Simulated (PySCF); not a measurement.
C3H8P2.
Geometry (GFN2-xTB, Å), atoms numbered from 1 in this order:
```
atom  x, y, z in Å
C1    -2.2420    0.6072   -0.2094
P2    -1.3827   -1.0287   -0.3862
C3     0.3137   -0.3971   -0.5110
C4     1.3112   -0.7077    0.3110
P5     3.0436   -0.2195    0.0757
H6    -3.2916    0.4309    0.0161
H7    -1.7918    1.2087    0.5778
H8    -2.1764    1.1402   -1.1570
H9    -1.3251   -1.3229    0.9826
H10    0.4948    0.2211   -1.3843
H11    1.1441   -1.3694    1.1538
H12    3.1199    0.5481    1.2384
H13    2.7780    0.8895   -0.7251
```

Computed with TDDFT PBE0/def2-SVPD, vertical, gas phase, core orbitals frozen in the response (PySCF).

Problem. What does the calculation give for the low-lying excited states?

Solution. 

| state | E (eV) | E (kJ/mol) | λ (nm) | f | main configurations (H = HOMO, L = LUMO) |
| --- | --- | --- | --- | --- | --- |
| S1 | 5.03 | 486 | 246.3 | 0.324 | H→L (95%) |
| S2 | 5.73 | 553 | 216.5 | 0.011 | H→L+1 (77%), H→L+2 (20%) |
| S3 | 5.87 | 566 | 211.4 | 0.056 | H→L+2 (76%), H→L+1 (20%) |
| S4 | 6.20 | 599 | 199.8 | 0.016 | H→L+3 (71%), H-1→L (20%) |
| S5 | 6.31 | 609 | 196.4 | 0.013 | H-1→L (74%), H→L+3 (17%) |
| S6 | 6.53 | 630 | 190.0 | 0.033 | H→L+4 (88%) |
| S7 | 6.66 | 642 | 186.3 | 0.062 | H→L+5 (94%) |
| S8 | 6.80 | 656 | 182.3 | 0.067 | H-2→L (64%), H→L+6 (18%) |

Triplets (Tamm–Dancoff): T1 3.63 eV, H→L (86%); T2 5.06 eV, H→L+1 (31%), H→L+2 (17%), H-1→L (10%); T3 5.15 eV, H→L+2 (58%), H-1→L (20%).

The lowest singlet lies at 5.03 eV (246 nm, ultraviolet) and is strong; its leading configuration is HOMO→LUMO (95%). The lowest level is also the most intense of those listed (f = 0.324). Löwdin shares by element: HOMO phosphorus 54%, carbon 28% or more (atoms not listed hold the other 18%); LUMO carbon 58% or more, phosphorus 21% (atoms not listed hold the other 22%). Weighted by f, the mean energy of these states is 5.65 eV. The listed states span 1.77 eV, and the widest gap between neighbours is 0.69 eV (S1 to S2). The oscillator strengths of these states sum to 0.581; summed over the whole spectrum of an exact calculation they would give the number of electrons, 56 (Thomas–Reiche–Kuhn). No computed singlet lies in the visible range (380 to 750 nm); the lowest, at 246 nm, stands 1.77 eV above its violet end (3.26 eV). Singlets were solved by full linear response, triplets in the Tamm–Dancoff approximation.

One conformer stands for the species.

Timing: the TDDFT PBE0/def2-SVPD run behind this (13 atoms in its input) needed 28 s (wall time) on one thread (processor not recorded).
